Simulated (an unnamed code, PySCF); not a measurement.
Atomisation energy: 6 cases among organics with nitrogen, in kcal/mol, species as SMILES. Set-up: frozen cores in correlated levels; six Cartesian d functions in 6-31G* and its kin unless marked 5d; atomisation electronic, to ground-state atoms; open shells spin-unrestricted; LANL2DZ all-electron up to Ne; non-relativistic; spin-orbit terms left out; no dispersion term unless named; 6-311+G** with 5d. CBS(X,Y): correlation extrapolated as X^-3; Hartree-Fock from the larger set (for Q and 5 zeta extrapolated as (X+1)exp(-9√X)). [CCSD(T)-MP2]/basis is that difference in the basis named. Ab initio and DFT rows: single points at B3LYP-D3(BJ) geometries (unnamed code).

Coupled cluster (unnamed code) is a level with limits of its own, used here on species with T1 under 0.025 (0.045 for open shells) and stable references: (a) RI-MP2/CBS(aug-cc-pVTZ,aug-cc-pVQZ)+[CCSD(T)-MP2]/aug-cc-pVTZ; (b) RI-MP2/CBS(cc-pVTZ,cc-pVQZ)+[CCSD(T)-MP2]/cc-pVTZ; (c) CCSD(T)/CBS(cc-pVTZ,cc-pVQZ); (d) CCSD(T)/CBS(cc-pVQZ,cc-pV5Z).

| species | atoms | coupled cluster | difference of MP2/6-31G* (unnamed code) | difference of B3LYP/LANL2DZ (unnamed code) | difference of B3LYP/6-31G** (unnamed code) | difference of M06-2X/6-311+G** (PySCF) | difference of MP2/6-311+G** (unnamed code) | difference of PBE0/def2-TZVPD (unnamed code) | difference of wB97X-V/def2-TZVPD (unnamed code) |
|---|---|---|---|---|---|---|---|---|---|
| NC (CH5N) | 7 | 582.4 (a) | -64.5 | -19.4 | 2.1 | -5.7 | -35.1 | -2.4 | 0.2 |
| n1ccc[nH]1 | 9 | 935.9 (d) | -59.2 | -52.2 | 4.1 | -3.9 | -37.1 | 17.9 | 9.5 |
| N(C)C | 10 | 870.1 (a) | -82.9 | -25.9 | 5.2 | -6.0 | -47.2 | -0.4 | 1.4 |
| C=CCC#N | 10 | 1053.6 (a) | -62.2 | -51.6 | 0.0 | -5.9 | -38.4 | 7.9 | 1.4 |
| CN(C)C [N,N-dimethylmethanamine] | 13 | 1160.7 (b) | -101.3 | -34.7 | 6.6 | -6.6 | -58.9 | 0.4 | 2.0 |
| CC(C)CN | 16 | 1466.3 (c) | -123.6 | -43.3 | 4.8 | -7.5 | -68.0 | 2.3 | 3.0 |

```csv
level,cases,mean signed difference,mean absolute difference,median absolute difference,largest absolute difference
MP2/6-31G* (unnamed code),6,-82.28,82.28,73.70,123.6
B3LYP/LANL2DZ (unnamed code),6,-37.85,37.85,39.00,52.2
B3LYP/6-31G** (unnamed code),6,3.80,3.80,4.45,6.6
M06-2X/6-311+G** (PySCF),6,-5.93,5.93,5.95,7.5
MP2/6-311+G** (unnamed code),6,-47.45,47.45,42.80,68.0
PBE0/def2-TZVPD (unnamed code),6,4.28,5.22,2.35,17.9
wB97X-V/def2-TZVPD (unnamed code),6,2.92,2.92,1.70,9.5
```

MP2/6-31G* lies above in 0 of 6 cases and within 2 kcal/mol in 0; mean signed difference -82.28 kcal/mol, mean absolute 82.28 kcal/mol (67.20 over the 4 cases of up to 10 atoms, 112.45 over the larger). These figures hold for the species listed. A straight line through its differences against the number of atoms has a slope of -7.50 kcal/mol an atom.

How the rows were picked: cases drawn at random among the computed members of the class with clean coupled-cluster diagnostics. The batch they came from held 20 cases of this property in the class: 0 with a tabulated value, 17 with clean coupled cluster alone, 3 with neither, which enter no statistics. The levels are drawn from those run on every case listed, the commonest habits more often. No case is left out for the size of its miss. Left out are saddle points of the reference geometry, anions that the best level run finds unbound, excited spin states, species near biochemistry, 298 K rows of species without real B3LYP wavenumbers, cases with under five habitual levels, runs that failed or that the program found above a lower state of the same kind, table entries that another table contradicts, and a share of species set aside by lot.
